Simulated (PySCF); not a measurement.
Computed with delta-SCF UKS SCAN, pcX-2 on the ionised atom, pcseg-1 elsewhere, spin-free X2C in PySCF. Geometries: PBE0-D3(BJ)/def2-SVP; isolated species, one conformer each. Values against the vacuum level.

Question: Order these sites by rising C 1s binding energy.
A. C1 in `[CH2:1]=[C:2]([F:3])[C:4]([CH3:5])=[O:6]`
B. C3 in `[CH2:1]=[C:2]([CH:3]=[O:4])[CH2:5][F:6]`
C. C2 in `[CH3:1][C:2]1=[N:3][CH2:4]1`
D. C3 in `[O:1]=[C:2]1[CH2:3][CH:4]([F:5])[CH2:6]1`

Answer: A (290.94 eV), D (291.31 eV), C (292.25 eV), B (293.66 eV).

The highest is bonded to O (double bond), C and H, the lowest to C (double bond) and 2 H; the range is 2.72 eV.

1 of these hole states is spin-contaminated (⟨S²⟩ 0.91, against 0.75; counted from 0.85) and less certain.

Cost: 4 timed runs behind this (inputs of 9 to 11 atoms) took 14 to 60 s of wall time each, on one thread (processor not recorded).
